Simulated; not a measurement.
Question: Name a neutral molecule of C and H with LUMO energy (B3LYP/def2-TZVPP) between 1.05 and 1.35 eV and ideal-gas entropy at 298 K and 1 bar (rigid rotor, harmonic PBE0-D4/def2-TZVP) between 275 and 291 J/(mol·K) (PBE0-D4/def2-TZVP geometry).

Answer: `C1C[C@H]2C[C@@H]12` (1.25 eV, 283 J/(mol·K)); `C1[C@H]2[C@@H]3[C@H]2[C@@H]2[C@H]1[C@H]32` (1.23 eV, 288 J/(mol·K)). Other molecules can fit too; these were computed, each in one conformer that needn't be the lowest.

B3LYP here is the variant with VWN-RPA as its local correlation; programs differ in this.

Wall-clock times of runs on species here: PBE0-D4/def2-TZVP vibrational analysis (2 runs), 95 s to 3.8 min each. They ran on 2 to 4 threads of AMD EPYC 7R13 or Arm Neoverse V1, plus one NVIDIA H100 GPU for one of the runs. Shared hosts and GPUs; development build.
